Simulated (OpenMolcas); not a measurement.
**MgH (SMILES [MgH]): levels of theory compared**

Aim: a comparison of 3 runs (UHF/pcseg-0, UPBE/pcseg-0, USVWN5/pcseg-0) of MgH. 

The results are computed with OpenMolcas 26.06.

## Step 1: Starting point

MgH has 2 atoms, charge 0, and is taken as a doublet. As SMILES, `[MgH]`. The Mg1–H2 distance was set to 2.768 Å, away from the relaxed value.

## Step 2: The energy at UHF/pcseg-0 (run 1)

File calc.input:

```
>>> EXPORT MOLCAS_PRINT=2
&GATEWAY
BasLib=$CurrDir
Coord
2
angstrom
Mg      -1.572208       0.516189      -0.816554
H        0.786090      -0.258090       0.408270
Basis=pcseg-0
Group=NoSym
&SEWARD
&SCF
UHF
Spin=2
Thresholds=1e-10 1e-07 1e-07 1e-05
PrOrbitals=1 1
```

The basis set pcseg-0 is read from a file made from the Basis Set Exchange's data (not shown).

On the command line:

```bash
$ export MOLCAS_MEM=1860
$ pymolcas calc.input > calc.log
```

Standard output:

```text
--- Start Module: gateway ---
[...]
--- Stop Module: gateway /rc=_RC_ALL_IS_WELL_ ---
--- Start Module: seward ---
[...]
      Basis functions           12
--- Stop Module: seward /rc=_RC_ALL_IS_WELL_ ---
--- Start Module: scf ---
[...]
       Convergence after  15 Iterations
[...]
::    Total SCF energy                               -199.8377329484
[...]
      Total spin, S                                     0.5275213628
[...]
      Total electronic charge=   13.000000
      Total            charge=   -0.000000
[...]
      Dipole Moment (debye):
      Origin of the operator (angstrom)=   -1.4771    0.4850   -0.7672
                   X= -7.2515E-01               Y=  2.3808E-01               Z= -3.7662E-01           Total=  8.5110E-01
      Quadrupole Moment (debye*angstrom):
[...]
--- Stop Module: scf /rc=_RC_ALL_IS_WELL_ ---
[...]
```

Run time: 1.1 s. Hardware: 1 thread of Intel Xeon 6975P-C (Granite Rapids), shared host; peak memory 0.37 GiB.

## Step 3: A single-point energy at UPBE/pcseg-0 (run 2)

File calc.inp:

```
&gateway
baslib=$CurrDir
coord
2
angstrom
Mg      -1.572208       0.516189      -0.816554
H        0.786090      -0.258090       0.408270
basis=pcseg-0
group=NoSym
&seward
gridinput
Grid=UltraFine
End of Grid
&scf
uhf
spin=2
ksdft=PBE
thresholds=1e-10 1e-07 1e-07 1e-05
prorbitals=1 1
```

The basis set pcseg-0 is read from a file made from the Basis Set Exchange's data (not shown).

On the command line:

```bash
$ export MOLCAS_MEM=1860
$ pymolcas calc.inp > calc.log
```

Standard output:

```text
--- Start Module: gateway ---
[...]
--- Stop Module: gateway /rc=_RC_ALL_IS_WELL_ ---
--- Start Module: seward ---
[...]
      Basis functions           12
--- Stop Module: seward /rc=_RC_ALL_IS_WELL_ ---
--- Start Module: scf ---
[...]
       Convergence after  15 Iterations
[...]
::    Total KS-DFT energy                            -200.2098821358
[...]
      Total spin, S                                     0.5064740928
[...]
      Total electronic charge=   13.000000
      Total            charge=   -0.000000
[...]
      Dipole Moment (debye):
      Origin of the operator (angstrom)=   -1.4771    0.4850   -0.7672
                   X= -1.8645E+00               Y=  6.1214E-01               Z= -9.6834E-01           Total=  2.1883E+00
      Quadrupole Moment (debye*angstrom):
[...]
--- Stop Module: scf /rc=_RC_ALL_IS_WELL_ ---
[...]
```

It took 2.2 s on 1 thread of Intel Xeon 6975P-C (Granite Rapids), shared host; peak memory 0.37 GiB.

## Step 4: A single-point energy at USVWN5/pcseg-0 (run 3)

File calc.inp:

```
* HMg Kohn-Sham DFT
>>> EXPORT MOLCAS_PRINT=2

&GATEWAY
 BASLIB
 $CurrDir
 COORD
 2
 angstrom
 Mg      -1.572208       0.516189      -0.816554
 H        0.786090      -0.258090       0.408270
 BASIS
 pcseg-0
 GROUP
 NoSym

&SEWARD
 GRIDINPUT
 Grid=UltraFine
 End of Grid

&SCF
 UHF
 SPIN
 2
 KSDFT
 SVWN5
 THRESHOLDS
 1e-10 1e-07 1e-07 1e-05
 PRORBITALS
 1 1
```

The basis set pcseg-0 is read from a file made from the Basis Set Exchange's data (not shown).

On the command line:

```bash
$ export MOLCAS_MEM=1860
$ pymolcas calc.inp > calc.log
```

Standard output:

```text
--- Start Module: gateway ---
[...]
--- Stop Module: gateway /rc=_RC_ALL_IS_WELL_ ---
--- Start Module: seward ---
[...]
      Basis functions           12
--- Stop Module: seward /rc=_RC_ALL_IS_WELL_ ---
--- Start Module: scf ---
[...]
       Convergence after  14 Iterations
[...]
::    Total KS-DFT energy                            -199.3810953919
[...]
      Total spin, S                                     0.5036944244
[...]
      Total electronic charge=   13.000000
      Total            charge=   -0.000000
[...]
      Dipole Moment (debye):
      Origin of the operator (angstrom)=   -1.4771    0.4850   -0.7672
                   X= -1.9292E+00               Y=  6.3340E-01               Z= -1.0020E+00           Total=  2.2643E+00
      Quadrupole Moment (debye*angstrom):
[...]
--- Stop Module: scf /rc=_RC_ALL_IS_WELL_ ---
[...]
```

Run time: 1.9 s. Hardware: 1 thread of Intel Xeon 6975P-C (Granite Rapids), shared host; peak memory 0.37 GiB.

## Step 5: Overview of the runs

```csv
run,level,integration grid,energy (Eh),dipole moment (D),HOMO energy (eV),LUMO energy (eV),wall time
1,UHF/pcseg-0,–,-199.837733,0.85,-6.91,1.26,1.1 s
2,UPBE/pcseg-0,UltraFine,-200.209882,2.19,-4.66,-3.18,2.2 s
3,USVWN5/pcseg-0,UltraFine,-199.381095,2.26,-4.68,-3.35,1.9 s
```

## Step 6: Summary of results

```
                                 quantity          value
                      run 3: total energy  -199.38110 Eh
                     run 3: dipole moment         2.26 D
run 3: HOMO energy (highest over α and β)       -4.68 eV
 run 3: LUMO energy (lowest over α and β)       -3.35 eV
                              run 3: ⟨S²⟩          0.757
```

What this shows: The dipole moment (its size) runs from 0.85 D (UHF/pcseg-0) to 2.26 D (USVWN5/pcseg-0). Totals of different functionals can't be ranked against each other. All runs together took 5.2 s, the longest 2.2 s.
